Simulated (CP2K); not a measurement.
# BNH6 (SMILES [BH3-][NH3+]) at GFN2-xTB

Aim: the energy change on altering one bond length of BNH6 at GFN2-xTB, from 2 runs. 

Program for the calculation: CP2K 2026.2.

4 further runs of the same task are left out: 2 that didn't finish, 2 set aside as unsound or not needed.

## 1. The molecule

The species is BNH6 (8 atoms), meant as a singlet with charge 0. As SMILES, `[BH3-][NH3+]`. The shape is that of a PBE0-D4/def2-TZVP optimisation.

Bond lengths: B1–N2 1.639 Å, B1–H3 1.212 Å, B1–H4 1.212 Å, B1–H5 1.212 Å, N2–H6 1.015 Å, N2–H7 1.015 Å, N2–H8 1.015 Å. Some angles: B1–N2–H6 110.9°, B1–N2–H7 110.9°, B1–N2–H8 110.9°, N2–B1–H3 105.3°, N2–B1–H4 105.3°, N2–B1–H5 105.3°, H6–N2–H7 108.0°, H6–N2–H8 108.0°, H7–N2–H8 108.0°, H3–B1–H4 113.3°.

## 2. The energy at GFN2-xTB

File job.inp:

```
&GLOBAL
 PROJECT_NAME job
 RUN_TYPE ENERGY
 PRINT_LEVEL MEDIUM
&END GLOBAL

&FORCE_EVAL
 METHOD QS
 &DFT
  CHARGE 0
  MULTIPLICITY 1
  &QS
   METHOD XTB
   EPS_DEFAULT 1.0E-10
   &XTB
    GFN_TYPE TBLITE
    &TBLITE
     METHOD GFN2
    &END TBLITE
    CHECK_ATOMIC_CHARGES F
   &END XTB
  &END QS
  &POISSON
   PERIODIC NONE
   POISSON_SOLVER ANALYTIC
  &END POISSON
  &SCF
   SCF_GUESS ATOMIC
   EPS_SCF 1.0E-06
   MAX_SCF 150
   ADDED_MOS 2
   &DIAGONALIZATION
    ALGORITHM STANDARD
   &END DIAGONALIZATION
   &MIXING
    METHOD DIRECT_P_MIXING
    ALPHA 0.4
   &END MIXING
   &SMEAR ON
    METHOD FERMI_DIRAC
    ELECTRONIC_TEMPERATURE [K] 300
   &END SMEAR
  &END SCF
  &PRINT
   &MOMENTS
    PERIODIC F
    REFERENCE COM
    MAX_MOMENT 1
   &END MOMENTS
   &MO ON
    ENERGIES T
    OCCUPATION_NUMBERS T
    NDIGITS 6
    &EACH
     QS_SCF 0
    &END EACH
    ADD_LAST NUMERIC
   &END MO
   &HIRSHFELD OFF
   &END HIRSHFELD
  &END PRINT
 &END DFT
 &SUBSYS
  &CELL
   ABC [angstrom] 14.5 14.1 14.9
   PERIODIC NONE
  &END CELL
  &COORD
   B     -0.191300     0.250800    -0.775400
   N      0.206500    -0.255100     0.731700
   H     -0.078200    -0.728400    -1.481000
   H     -1.332600     0.649700    -0.687200
   H      0.604400     1.126600    -1.038400
   H      0.140800     0.507000     1.398700
   H      1.156600    -0.611300     0.755300
   H     -0.414000    -0.996500     1.040500
  &END COORD
  &TOPOLOGY
   &CENTER_COORDINATES
   &END CENTER_COORDINATES
  &END TOPOLOGY
 &END SUBSYS
&END FORCE_EVAL
```

Run with:

```console
$ OMP_NUM_THREADS=1 cp2k.psmp -i job.inp > job.out 2>&1
```

What it wrote:

```text
CP2K| version string:                                       CP2K version 2026.2
[...]
 GLOBAL| Method name                                                        CP2K
[...]
 GLOBAL| Run type                                                         ENERGY
[...]
                             - Atoms:                                          8
[...]
                             - Spherical basis functions:                     14
[...]
 Number of electrons:                                                         14
[...]
  *** SCF run converged in    10 steps ***
[...]
  Fermi energy:                                                -0.05721929386234
[...]
 TB_DIPOLE| Moment [Debye]          1.16364858      -1.47944364       4.40767255
 TB_DIPOLE| Derivative [a.u.]       0.00000000       0.00000000       0.00000000
[...]
 ENERGY| Total FORCE_EVAL ( QS ) energy [hartree]             -7.201441424462290
[...]
```

Run time: 0.96 s. Hardware: 1 thread of Intel Xeon Platinum 8259CL at 2.50GHz (Skylake/Cascade Lake), shared host; peak memory 0.19 GiB.

## 3. The distorted shape, same level

File job.inp:

```
&GLOBAL
   PROJECT_NAME job
   RUN_TYPE ENERGY
   PRINT_LEVEL MEDIUM
&END GLOBAL
&FORCE_EVAL
   METHOD Quickstep
   &DFT
      &QS
         METHOD XTB
         EPS_DEFAULT 1.0E-10
         &XTB
            GFN_TYPE TBLITE
            &TBLITE
               METHOD GFN2
            &END TBLITE
            CHECK_ATOMIC_CHARGES F
         &END XTB
      &END QS
      &POISSON
         PERIODIC NONE
         POISSON_SOLVER ANALYTIC
      &END POISSON
      &SCF
         SCF_GUESS ATOMIC
         EPS_SCF 1.0E-06
         MAX_SCF 150
         ADDED_MOS 2
         &DIAGONALIZATION
            ALGORITHM STANDARD
         &END DIAGONALIZATION
         &MIXING
            METHOD DIRECT_P_MIXING
            ALPHA 0.4
         &END MIXING
         &SMEAR ON
            METHOD FERMI_DIRAC
            ELECTRONIC_TEMPERATURE [K] 300
         &END SMEAR
      &END SCF
      &PRINT
         &MOMENTS
            PERIODIC F
            REFERENCE COM
            MAX_MOMENT 1
         &END MOMENTS
         &MO ON
            ENERGIES T
            OCCUPATION_NUMBERS T
            NDIGITS 6
            &EACH
               QS_SCF 0
            &END EACH
            ADD_LAST NUMERIC
         &END MO
         &HIRSHFELD OFF
         &END HIRSHFELD
      &END PRINT
   &END DFT
   &SUBSYS
      &CELL
         ABC 14.5 14.3 15.2
         PERIODIC NONE
      &END CELL
      &COORD
         B     -0.247846     0.740367    -0.422624
         N      0.149954     0.234467     1.084476
         H     -0.078200    -0.728400    -1.481000
         H     -1.389146     1.139267    -0.334424
         H      0.547854     1.616167    -0.685624
         H      0.084254     0.996567     1.751476
         H      1.100054    -0.121733     1.108076
         H     -0.470546    -0.506933     1.393276
      &END COORD
      &TOPOLOGY
         &CENTER_COORDINATES
         &END CENTER_COORDINATES
      &END TOPOLOGY
   &END SUBSYS
&END FORCE_EVAL
```

Run with:

```console
$ OMP_NUM_THREADS=1 cp2k.psmp job.inp > job.out
```

What it wrote:

```text
CP2K| version string:                                       CP2K version 2026.2
[...]
 GLOBAL| Method name                                                        CP2K
[...]
 GLOBAL| Run type                                                         ENERGY
[...]
                             - Atoms:                                          8
[...]
                             - Spherical basis functions:                     14
[...]
 Number of electrons:                                                         14
[...]
  *** SCF run converged in    12 steps ***
[...]
  Fermi energy:                                                -0.15389067896143
[...]
 TB_DIPOLE| Moment [Debye]          1.01912017       0.07480528       5.72066787
 TB_DIPOLE| Derivative [a.u.]       0.00000000       0.00000000       0.00000000
[...]
 ENERGY| Total FORCE_EVAL ( QS ) energy [hartree]             -7.146808306354249
[...]
```

It took 0.96 s on 1 thread of Intel Xeon Platinum 8259CL at 2.50GHz (Skylake/Cascade Lake), shared host; peak memory 0.19 GiB.

## 4. Outcome

Level: GFN2-xTB.

| quantity | value |
| --- | --- |
| first shape: total energy | -7.20144 Eh |
| first shape: dipole moment (from atomic charges alone) | 4.79 D |
| first shape: HOMO energy | -9.75 eV |
| first shape: LUMO energy | -0.64 eV |
| first shape: HOMO–LUMO gap | 9.11 eV |
| distorted shape: total energy | -7.14681 Eh |
| distorted shape: dipole moment (from atomic charges alone) | 5.81 D |
| distorted shape: HOMO energy | -9.23 eV |
| distorted shape: LUMO energy | -3.27 eV |
| distorted shape: HOMO–LUMO gap | 5.96 eV |
| energy change with the B1–H3 bond stretched from 1.212 to 1.818 Å | 1.487 eV |

In words: With the B1–H3 bond stretched from 1.212 to 1.818 Å the energy rises by 1.49 eV (34 kcal/mol). The first shape isn't relaxed at this level, so the change isn't measured from a minimum. The dipole (first shape) comes from point charges on the atoms alone, without atomic dipoles, so it is partial. The dipole (distorted shape) comes from point charges on the atoms alone, without atomic dipoles, so it is partial.
